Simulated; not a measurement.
Relaxation of SiH2 (start shape: bent 90; pre-relaxed with frozen-core CCSD(T)/cc-pVDZ). Method: frozen-core full CI/cc-pVDZ, restricted.

Input:
```yaml
crystal:
  periodic: [false, false, false]
  atoms:
    - { symbol: Si, position_ang: [0.0, 0.0, -0.707954] }
    - { symbol: H, position_ang: [1.106038, 0.0, 0.354027] }
    - { symbol: H, position_ang: [-1.106038, 0.0, 0.354027] }
basis:
  gaussian: { orbitals: cc-pVDZ }
correlation:
  method: fci
scf:
  omitted_lower_state_checks: [cluster_reference, increment]
magnetization:
  spin_polarized: false
relax:
  f_tol: 0.004
  max_steps: 150
  escape_saddle: false
```

Output:

```
[...]
these checks for a lower state are left out or cut short: cluster_reference, increment
integrals: 0.01 GiB planned
533 factors; integrals over basis functions are off by at most 6.4e-8 eV
mean field: 0.05 GiB planned
mean field evaluation 1: about -7891.5059 eV, gradient 7.0e0 eV
mean field evaluation 2: about -7891.5061 eV, gradient 7.0e0 eV
mean field evaluation 4: about -7891.8010 eV, gradient 3.6e-1 eV
mean field evaluation 8: about -7891.8023 eV, gradient 4.2e-7 eV
mean field -7891.80225953 eV, -290.0183837822 hartree, gradient 7.9e-6 eV, S^2 0.000000; 0 other end points of the search recorded, 0 dependent functions left out; unrestricted orbitals would lower it
5 core orbitals not correlated
reference -7891.80225953 eV, -290.0183837822 hartree; 3, 3 occupied and 20, 20 virtual orbitals, 533 factors
configuration interaction: 0.33 GiB planned
state -7895.06301451 eV, -290.1382143175 hartree
the calculation of the forces begins
relax step   1: F+E_penalty+E_count = -7895.06301451 eV  Δ(F+E_penalty+E_count) = +0.000e0 eV  max|allowed force component| = 9.318e-3 eV/Å  Δτ_max = 0.0000 Å  (32 SCF iters, accepted)
these checks for a lower state are left out or cut short: starts, cluster_reference, orbital_swaps, neighbouring_geometries, increment
integrals: 0.01 GiB planned
533 factors; integrals over basis functions are off by at most 6.4e-8 eV
mean field: 0.05 GiB planned
mean field evaluation 16: about -7891.8021 eV, gradient 8.5e-6 eV
mean field -7891.80211999 eV, -290.0183786541 hartree, gradient 8.5e-6 eV, S^2 0.000000; 0 other end points of the search recorded, 0 dependent functions left out; unrestricted orbitals would lower it
5 core orbitals not correlated
reference -7891.80211999 eV, -290.0183786541 hartree; 3, 3 occupied and 20, 20 virtual orbitals, 533 factors
configuration interaction: 0.33 GiB planned
state -7895.06301691 eV, -290.1382144056 hartree
the calculation of the forces begins
relax step   2: F+E_penalty+E_count = -7895.06301691 eV  Δ(F+E_penalty+E_count) = -2.397e-6 eV  max|allowed force component| = 1.535e-3 eV/Å  Δτ_max = 0.0003 Å  (18 SCF iters, accepted)
these checks for a lower state are left out or cut short: cluster_reference, increment
integrals: 0.01 GiB planned
533 factors; integrals over basis functions are off by at most 6.4e-8 eV
mean field: 0.05 GiB planned
mean field -7891.80211999 eV, -290.0183786541 hartree, gradient 8.5e-6 eV, S^2 0.000000; 1 other end points of the search recorded, 0 dependent functions left out; unrestricted orbitals would lower it
5 core orbitals not correlated
reference -7891.80211999 eV, -290.0183786541 hartree; 3, 3 occupied and 20, 20 virtual orbitals, 533 factors
configuration interaction: 0.33 GiB planned
state -7895.06301691 eV, -290.1382144056 hartree
the calculation of the forces begins
mean field evaluation 32: about -7891.8019 eV, gradient 1.4e-2 eV
Total energy: -7895.06301691 eV, -290.1382144056 hartree
Atom 0 at     0.000000     0.000000    -0.708256 Å, force     0.000000    -0.000000    -0.001535 eV/Å
Atom 1 at     1.106027     0.000000     0.354178 Å, force     0.001519    -0.000000     0.000767 eV/Å
Atom 2 at    -1.106027    -0.000000     0.354178 Å, force    -0.001519     0.000000     0.000767 eV/Å
Dipole moment:    -0.000000    -0.000000     0.020540 e Å
Checks for a lower state left out: cluster_reference, increment
```

Vibrations at the relaxed geometry, end of the output:

```
mean field -7891.80248875 eV, -290.0183922057 hartree, gradient 8.5e-7 eV, S^2 0.000000; 0 other end points of the search recorded, 0 dependent functions left out; unrestricted orbitals would lower it
5 core orbitals not correlated
reference -7891.80248875 eV, -290.0183922057 hartree; 3, 3 occupied and 20, 20 virtual orbitals, 533 factors
configuration interaction: 0.58 GiB planned
state -7895.06299005 eV, -290.1382134186 hartree
the calculation of the forces begins
Total energy: -7895.06301691 eV, -290.1382144056 hartree
Atom 0 at     0.000000     0.000000    -0.708256 Å, force     0.000000     0.000000    -0.001535 eV/Å
Atom 1 at     1.106027     0.000000     0.354178 Å, force     0.001519    -0.000000     0.000768 eV/Å
Atom 2 at    -1.106027     0.000000     0.354178 Å, force    -0.001519     0.000000     0.000768 eV/Å
Dipole moment:     0.000000    -0.000000     0.020540 e Å
Vibrations: 1025.44 2050.69 2052.31 cm⁻¹, zero-point energy 0.317922 eV
Checks for a lower state left out: cluster_reference, increment
```

Outcome: the intended bonds are there, in a shape that is bent, 92°; minimum. Full CI is exact only within this basis and frozen core, and gives the lowest state of the symmetry of its starting determinant. Bonds are judged by distance (1.2 times the sum of covalent radii, 1.32 for bridging hydrogen, 1.5 where pieces are held stiffly; atoms across a flat four-ring of two O, N, S or halogen bridges, and doubly bridged s-block atoms, are not joined).
